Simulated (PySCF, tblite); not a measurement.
# C₂HO−: changes of charge, part 3 of 3

tblite 0.8.0 and PySCF 2.14.0. Atoms count from 0. Earlier steps stand in the parts before.

## Step 24: Single point (C₂HO−): wavefunction

Geometry: PBE0-D3(BJ)/ma-def2-SVP, that of another charge or spin state.

The job: settings as JSON, then the geometry in Å.

```
{"job": {"kind": "sp", "xc": "MP2", "basis": "ma-def2-TZVP", "grid": 2}, "charge": -1, "multiplicity": 1}
C     -0.492055     0.050047     0.261078
C      0.506775     0.041052    -0.552788
O      1.494343     0.116545    -1.182137
H     -1.512435    -0.270945     0.411474
```

Level: wavefunction single point, frozen core, gas phase.

Standard output:

```text
final grid: 39000 points
cycle   1  E = -151.1055546376  dE =  4.853e-01  |g| = 5.626e-01  |ddm| = 1.722e+00
cycle   2  E = -151.1534352894  dE = -4.788e-02  |g| = 3.836e-01  |ddm| = 7.493e-01
cycle   3  E = -151.1776061874  dE = -2.417e-02  |g| = 6.031e-02  |ddm| = 2.371e-01
cycle   4  E = -151.1786272731  dE = -1.021e-03  |g| = 2.462e-02  |ddm| = 9.533e-02
cycle   5  E = -151.1788324281  dE = -2.052e-04  |g| = 6.439e-03  |ddm| = 3.931e-02
cycle   6  E = -151.1788557177  dE = -2.329e-05  |g| = 2.503e-03  |ddm| = 2.956e-02
cycle   7  E = -151.1788618570  dE = -6.139e-06  |g| = 1.128e-03  |ddm| = 1.973e-02
cycle   8  E = -151.1788640549  dE = -2.198e-06  |g| = 4.403e-04  |ddm| = 1.327e-02
cycle   9  E = -151.1788644177  dE = -3.628e-07  |g| = 1.660e-04  |ddm| = 3.276e-03
cycle  10  E = -151.1788644692  dE = -5.157e-08  |g| = 5.253e-05  |ddm| = 2.379e-03
cycle  11  E = -151.1788644744  dE = -5.158e-09  |g| = 1.096e-05  |ddm| = 9.327e-04
converged SCF energy = -151.1788644744
E(HF, exact integrals) = -151.1789507344
E(MP2) = -151.7302428314
```

It took 1.8 s on 1 thread of Arm Neoverse V2, shared host; peak memory 0.49 GiB.

## Step 25: Single point (C2HO radical, [CH]=C=O): wavefunction

Geometry: PBE0-D3(BJ)/ma-def2-SVP.

The job: settings as JSON, then the geometry in Å.

```
{"job": {"kind": "sp", "xc": "MP2", "basis": "ma-def2-TZVP", "grid": 2}, "charge": 0, "multiplicity": 2}
C     -0.492055     0.050047     0.261078
C      0.506775     0.041052    -0.552788
O      1.494343     0.116545    -1.182137
H     -1.512435    -0.270945     0.411474
```

Level: wavefunction single point, frozen core, gas phase.

Standard output:

```text
final grid: 39000 points
cycle   1  E = -151.1369570227  dE = -4.799e-02  |g| = 1.099e-01  |ddm| = 3.727e-01
cycle   2  E = -151.1427319326  dE = -5.775e-03  |g| = 4.693e-02  |ddm| = 1.308e-01
cycle   3  E = -151.1441071223  dE = -1.375e-03  |g| = 2.526e-02  |ddm| = 5.023e-02
cycle   4  E = -151.1446254819  dE = -5.184e-04  |g| = 1.421e-02  |ddm| = 2.153e-02
cycle   5  E = -151.1452172120  dE = -5.917e-04  |g| = 9.062e-03  |ddm| = 3.087e-02
cycle   6  E = -151.1456058901  dE = -3.887e-04  |g| = 5.699e-03  |ddm| = 2.799e-02
cycle   7  E = -151.1458139783  dE = -2.081e-04  |g| = 3.659e-03  |ddm| = 2.510e-02
cycle   8  E = -151.1459021962  dE = -8.822e-05  |g| = 1.969e-03  |ddm| = 1.968e-02
cycle   9  E = -151.1459306927  dE = -2.850e-05  |g| = 1.132e-03  |ddm| = 1.247e-02
cycle  10  E = -151.1459381424  dE = -7.450e-06  |g| = 8.199e-04  |ddm| = 5.203e-03
cycle  11  E = -151.1459427284  dE = -4.586e-06  |g| = 5.870e-04  |ddm| = 4.268e-03
cycle  12  E = -151.1459460037  dE = -3.275e-06  |g| = 3.227e-04  |ddm| = 4.721e-03
cycle  13  E = -151.1459470032  dE = -9.995e-07  |g| = 1.533e-04  |ddm| = 3.231e-03
cycle  14  E = -151.1459471124  dE = -1.092e-07  |g| = 6.933e-05  |ddm| = 9.921e-04
cycle  15  E = -151.1459471256  dE = -1.327e-08  |g| = 2.558e-05  |ddm| = 3.162e-04
cycle  16  E = -151.1459471275  dE = -1.809e-09  |g| = 1.409e-05  |ddm| = 1.010e-04
converged SCF energy = -151.1459471275
E(HF, exact integrals) = -151.1460199161
E(MP2) = -151.6429628525
```

Wall time 3.3 s (1 thread of Arm Neoverse V2, shared host); peak memory 0.49 GiB.

## Step 26: Changes of charge: MP2/ma-def2-TZVP

This step combines the energies above: geometries from PBE0-D3(BJ)/ma-def2-SVP, zero-point and thermal terms from PBE0-D3(BJ)/ma-def2-SVP.

The job: settings as JSON, then the geometry in Å.

```
{"job": {"kind": "rx", "dirs": [1], "geom": {"xc": "PBE0", "basis": "ma-def2-SVP", "d3": "d3bj", "grid": 1}, "hess": 1, "level": {"xc": "MP2", "basis": "ma-def2-TZVP"}}, "charge": -1, "multiplicity": 1}
C     -0.493753    -0.202067     0.229064
C      0.510265     0.051706    -0.487886
O      1.540788     0.230552    -1.116268
H     -1.536447    -0.072019     0.460969
```

Output (the driver's rows laid out field by field):

```text
ionisation and electron attachment, MP2/ma-def2-TZVP // PBE0-D3(BJ)/ma-def2-SVP

row 1
  change                  oxidation
  charge                  0
  multiplicity            2
  vertical_ev             2.7157
  vertical_s2             0.863
  formula                 C2HO
  smiles                  [CH]=C=O
  kept                    yes
  pieces                  1
  point_group             Cs
  adiabatic_electronic_ev 2.4984
  adiabatic_ev            2.4948
  free_energy_ev          2.4742
  s2                      0.821
  bonds_moved             1 2 1.22 1.173; 0 1 1.26 1.288
  spin_on                 0 C 0.909; 2 O 0.374; 1 C -0.236
  charge_moved            0 C 0.443; 2 O 0.358; 1 C 0.127
  vertical_back_ev        2.375
  relaxation_parent_ev    0.1233
  relaxation_ion_ev       0.2174
  reorganisation_ev       0.3407
```

Run time: 11 s. Hardware: 1 thread of Arm Neoverse V2, shared host; peak memory 0.49 GiB.

Energy taken up on oxidation, or given off on reduction (eV; adiabatic with zero-point energy):

```
                    change   product  vertical  adiabatic  free energy  reorganisation  ⟨S²⟩
oxidation (multiplicity 2)  [CH]=C=O      2.72       2.49         2.47            0.34  0.82
```

On oxidation to multiplicity 2 charge changes most on C0 (+0.44 e), O2 (+0.36 e), C1 (+0.13 e); the spin sits on C0 (0.91), O2 (0.37), C1 (-0.24); the bond C1–O2 goes from 1.220 to 1.173 Å.

## Step 27: Single point (C₂HO−): HF/ma-def2-TZVP

Geometry: PBE0-D3(BJ)/ma-def2-SVP.

The job: settings as JSON, then the geometry in Å.

```
{"job": {"kind": "sp", "xc": "HF", "basis": "ma-def2-TZVP", "grid": 2}, "charge": -1, "multiplicity": 1}
C     -0.493753    -0.202067     0.229064
C      0.510265     0.051706    -0.487886
O      1.540788     0.230552    -1.116268
H     -1.536447    -0.072019     0.460969
```

Standard output:

```text
final grid: 39000 points
cycle   1  E = -151.1040711936  dE =  4.186e-01  |g| = 5.794e-01  |ddm| = 1.757e+00
cycle   2  E = -151.1504776260  dE = -4.641e-02  |g| = 4.218e-01  |ddm| = 8.107e-01
cycle   3  E = -151.1805113792  dE = -3.003e-02  |g| = 6.304e-02  |ddm| = 2.699e-01
cycle   4  E = -151.1815987568  dE = -1.087e-03  |g| = 2.386e-02  |ddm| = 1.193e-01
cycle   5  E = -151.1817836098  dE = -1.849e-04  |g| = 6.411e-03  |ddm| = 4.619e-02
cycle   6  E = -151.1818022315  dE = -1.862e-05  |g| = 2.219e-03  |ddm| = 2.776e-02
cycle   7  E = -151.1818062627  dE = -4.031e-06  |g| = 9.338e-04  |ddm| = 1.841e-02
cycle   8  E = -151.1818076897  dE = -1.427e-06  |g| = 3.732e-04  |ddm| = 1.222e-02
cycle   9  E = -151.1818079342  dE = -2.445e-07  |g| = 1.368e-04  |ddm| = 3.607e-03
cycle  10  E = -151.1818079681  dE = -3.390e-08  |g| = 4.695e-05  |ddm| = 1.802e-03
cycle  11  E = -151.1818079722  dE = -4.108e-09  |g| = 1.022e-05  |ddm| = 7.972e-04
converged SCF energy = -151.1818079722
```

Wall time 0.33 s (1 thread of Arm Neoverse V2, shared host).

## Step 28: Single point (C₂HO radical): HF/ma-def2-TZVP

Geometry: PBE0-D3(BJ)/ma-def2-SVP, that of another charge or spin state.

The job: settings as JSON, then the geometry in Å.

```
{"job": {"kind": "sp", "xc": "HF", "basis": "ma-def2-TZVP", "grid": 2}, "charge": 0, "multiplicity": 2}
C     -0.493753    -0.202067     0.229064
C      0.510265     0.051706    -0.487886
O      1.540788     0.230552    -1.116268
H     -1.536447    -0.072019     0.460969
```

Standard output:

```text
final grid: 39000 points
cycle   1  E = -151.1407996260  dE = -7.829e-10  |g| = 1.544e-05  |ddm| = 2.845e-05
converged SCF energy = -151.1407996260
```

It took 1.3 s on 1 thread of Arm Neoverse V2, shared host.

## Step 29: Single point (C₂HO−): HF/ma-def2-TZVP

Geometry: PBE0-D3(BJ)/ma-def2-SVP, that of another charge or spin state.

The job: settings as JSON, then the geometry in Å.

```
{"job": {"kind": "sp", "xc": "HF", "basis": "ma-def2-TZVP", "grid": 2}, "charge": -1, "multiplicity": 1}
C     -0.492055     0.050047     0.261078
C      0.506775     0.041052    -0.552788
O      1.494343     0.116545    -1.182137
H     -1.512435    -0.270945     0.411474
```

Standard output:

```text
final grid: 39000 points
cycle   1  E = -151.1055546376  dE =  4.853e-01  |g| = 5.626e-01  |ddm| = 1.722e+00
cycle   2  E = -151.1534352894  dE = -4.788e-02  |g| = 3.836e-01  |ddm| = 7.493e-01
cycle   3  E = -151.1776061874  dE = -2.417e-02  |g| = 6.031e-02  |ddm| = 2.371e-01
cycle   4  E = -151.1786272731  dE = -1.021e-03  |g| = 2.462e-02  |ddm| = 9.533e-02
cycle   5  E = -151.1788324281  dE = -2.052e-04  |g| = 6.439e-03  |ddm| = 3.931e-02
cycle   6  E = -151.1788557177  dE = -2.329e-05  |g| = 2.503e-03  |ddm| = 2.956e-02
cycle   7  E = -151.1788618570  dE = -6.139e-06  |g| = 1.128e-03  |ddm| = 1.973e-02
cycle   8  E = -151.1788640549  dE = -2.198e-06  |g| = 4.403e-04  |ddm| = 1.327e-02
cycle   9  E = -151.1788644177  dE = -3.628e-07  |g| = 1.660e-04  |ddm| = 3.276e-03
cycle  10  E = -151.1788644692  dE = -5.157e-08  |g| = 5.253e-05  |ddm| = 2.379e-03
cycle  11  E = -151.1788644744  dE = -5.158e-09  |g| = 1.096e-05  |ddm| = 9.327e-04
converged SCF energy = -151.1788644744
```

Wall time 0.33 s (1 thread of Arm Neoverse V2, shared host).

## Step 30: Single point (C₂HO radical, [CH]=C=O): HF/ma-def2-TZVP

Geometry: PBE0-D3(BJ)/ma-def2-SVP.

The job: settings as JSON, then the geometry in Å.

```
{"job": {"kind": "sp", "xc": "HF", "basis": "ma-def2-TZVP", "grid": 2}, "charge": 0, "multiplicity": 2}
C     -0.492055     0.050047     0.261078
C      0.506775     0.041052    -0.552788
O      1.494343     0.116545    -1.182137
H     -1.512435    -0.270945     0.411474
```

Standard output:

```text
final grid: 39000 points
cycle   1  E = -151.1369570227  dE = -4.799e-02  |g| = 1.099e-01  |ddm| = 3.727e-01
cycle   2  E = -151.1427319326  dE = -5.775e-03  |g| = 4.693e-02  |ddm| = 1.308e-01
cycle   3  E = -151.1441071223  dE = -1.375e-03  |g| = 2.526e-02  |ddm| = 5.023e-02
cycle   4  E = -151.1446254819  dE = -5.184e-04  |g| = 1.421e-02  |ddm| = 2.153e-02
cycle   5  E = -151.1452172120  dE = -5.917e-04  |g| = 9.062e-03  |ddm| = 3.087e-02
cycle   6  E = -151.1456058901  dE = -3.887e-04  |g| = 5.699e-03  |ddm| = 2.799e-02
cycle   7  E = -151.1458139783  dE = -2.081e-04  |g| = 3.659e-03  |ddm| = 2.510e-02
cycle   8  E = -151.1459021962  dE = -8.822e-05  |g| = 1.969e-03  |ddm| = 1.968e-02
cycle   9  E = -151.1459306927  dE = -2.850e-05  |g| = 1.132e-03  |ddm| = 1.247e-02
cycle  10  E = -151.1459381424  dE = -7.450e-06  |g| = 8.199e-04  |ddm| = 5.203e-03
cycle  11  E = -151.1459427284  dE = -4.586e-06  |g| = 5.870e-04  |ddm| = 4.268e-03
cycle  12  E = -151.1459460037  dE = -3.275e-06  |g| = 3.227e-04  |ddm| = 4.721e-03
cycle  13  E = -151.1459470032  dE = -9.995e-07  |g| = 1.533e-04  |ddm| = 3.231e-03
cycle  14  E = -151.1459471124  dE = -1.092e-07  |g| = 6.933e-05  |ddm| = 9.921e-04
cycle  15  E = -151.1459471256  dE = -1.327e-08  |g| = 2.558e-05  |ddm| = 3.162e-04
cycle  16  E = -151.1459471275  dE = -1.809e-09  |g| = 1.409e-05  |ddm| = 1.010e-04
converged SCF energy = -151.1459471275
```

It took 0.57 s on 1 thread of Arm Neoverse V2, shared host.

## Step 31: Changes of charge: HF/ma-def2-TZVP

This step combines the energies above: geometries from PBE0-D3(BJ)/ma-def2-SVP, zero-point and thermal terms from PBE0-D3(BJ)/ma-def2-SVP.

The job: settings as JSON, then the geometry in Å.

```
{"job": {"kind": "rx", "dirs": [1], "geom": {"xc": "PBE0", "basis": "ma-def2-SVP", "d3": "d3bj", "grid": 1}, "hess": 1, "level": {"xc": "HF", "basis": "ma-def2-TZVP"}}, "charge": -1, "multiplicity": 1}
C     -0.493753    -0.202067     0.229064
C      0.510265     0.051706    -0.487886
O      1.540788     0.230552    -1.116268
H     -1.536447    -0.072019     0.460969
```

Output (the driver's rows laid out field by field):

```text
ionisation and electron attachment, HF/ma-def2-TZVP // PBE0-D3(BJ)/ma-def2-SVP

row 1
  change                  oxidation
  charge                  0
  multiplicity            2
  vertical_ev             1.1159
  vertical_s2             0.863
  formula                 C2HO
  smiles                  [CH]=C=O
  kept                    yes
  pieces                  1
  point_group             Cs
  adiabatic_electronic_ev 0.9758
  adiabatic_ev            0.9723
  free_energy_ev          0.9517
  s2                      0.821
  bonds_moved             1 2 1.22 1.173; 0 1 1.26 1.288
  spin_on                 0 C 0.909; 2 O 0.374; 1 C -0.236
  charge_moved            0 C 0.443; 2 O 0.358; 1 C 0.127
  vertical_back_ev        0.8957
  relaxation_parent_ev    0.0801
  relaxation_ion_ev       0.1401
  reorganisation_ev       0.2202
```

Run time: 2.7 s. Hardware: 1 thread of Arm Neoverse V2, shared host.

Energy taken up on oxidation, or given off on reduction (eV; adiabatic with zero-point energy):

```
                    change   product  vertical  adiabatic  free energy  reorganisation  ⟨S²⟩
oxidation (multiplicity 2)  [CH]=C=O      1.12       0.97         0.95            0.22  0.82
```

On oxidation to multiplicity 2 charge changes most on C0 (+0.44 e), O2 (+0.36 e), C1 (+0.13 e); the spin sits on C0 (0.91), O2 (0.37), C1 (-0.24); the bond C1–O2 goes from 1.220 to 1.173 Å.

## Step 32: What came out

This closing draws on all 3 parts.

| quantity | value |
| --- | --- |
| strongest single infrared mode (GFN2-xTB) | 2298 cm⁻¹, 897 km/mol |
| zero-point energy (GFN2-xTB) | 11.9 kcal/mol |
| rotational constants (main isotopes) | 2342.20, 10.61, 10.56 GHz |
| energy to remove an electron (wB97X-D3(BJ)/ma-def2-TZVP) | vertical 2.36 eV, adiabatic 2.26 eV |
| energy to remove an electron (CCSD(T)/ma-def2-TZVP) | vertical 2.27 eV, adiabatic 2.18 eV |
| energy to remove an electron (MP2/ma-def2-TZVP) | vertical 2.72 eV, adiabatic 2.49 eV |
| energy to remove an electron (HF/ma-def2-TZVP) | vertical 1.12 eV, adiabatic 0.97 eV |

All 6 modes are real, so the xTB geometry is a minimum. The strongest single mode, at 2298 cm⁻¹, moves mainly C1. Unscaled tight-binding wavenumbers are off by several per cent, some by more. Its intensities can rank the bands wrongly. Over 11 steps the energy fell by 0.121 eV; of the close pairs, C0–C1 changed most, 1.224 to 1.260 Å (PBE0/ma-def2-SVP). At wB97X-D3(BJ)/ma-def2-TZVP, relaxation with the zero-point term after oxidation moves the energy taken up from 2.36 eV (vertical) to 2.26 eV (adiabatic, with zero-point energy). In steps 18, 23, 28 the state is spin-contaminated.
